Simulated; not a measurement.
# Redistribution: C4H7F + C4H11N → C4H9N + C4H9F

Species: C4H7F `FC1CCC1`, singlet; C4H11N `CCCCN`, singlet; C4H9N (cyclobutylamine) `NC1CCC1`, singlet; C4H9F (1-fluorobutane) `CCCCF`, singlet. The partners trade F for NH2; both sit on C, so the bond types are kept.

Shapes, held fixed at every level: PBE0-D4/def2-TZVP. Flexible molecules stand in one conformer, not always the lowest. Programs: an electronic-structure code. Electronic energies: no zero-point or thermal term.

Problem. Estimate ΔE of this reaction.

Solution. The highest level, CCSD(T)/CBS estimate, gives ΔE = +2.7 kJ/mol; the levels span -0.3 to +4.0. That is about zero within the method's error. They disagree on the sign: 6 of 7 are positive. The column of differences is taken from that level and isn't an error. No measured value is set beside it here. The CBS estimate extrapolates MP2 from def2-TZVPP and def2-QZVPP and adds CCSD(T) − MP2 in the triple-zeta set, cores frozen. Core time is wall time times threads, on shared x86 and Arm servers, and rough.

```tsv
level	kind	ΔE (kJ/mol)	less CCSD(T)/CBS estimate	core time (sum over the molecules)
HF/def2-TZVPP	Hartree–Fock	-0.3	-3.0	–
PBE-D4/def2-TZVPP	GGA	+3.8	+1.1	61 s
r2SCAN-D4/def2-TZVPP	meta-GGA	+4.0	+1.3	1.7 min
PBE0-D4/def2-TZVPP	global hybrid	+3.7	+1.0	67 s
wB97M-V/def2-TZVPP	range-separated hybrid	+4.0	+1.3	4.4 min
wB97X-V/def2-TZVPP	range-separated hybrid	+3.7	+1.0	3.2 min
CCSD(T)/CBS estimate	coupled cluster or CI	+2.7	0.0	3.5 h
```

Timing: 27 of the runs behind this (inputs of 12 to 16 atoms) took 1.8 s to 5.5 min of wall time each (median 6 s), on 4 threads of Arm Neoverse V1 or Intel Xeon 6975P-C (where recorded). Of these: PBE-D4/def2-TZVPP single point (4 runs), 1.8 to 3.1 s each; CCSD(T)/def2-TZVPP single point (4 runs), 42 s to 5.5 min each. This isn't a like-for-like benchmark. Some hosts were shared, and the program was a development build.
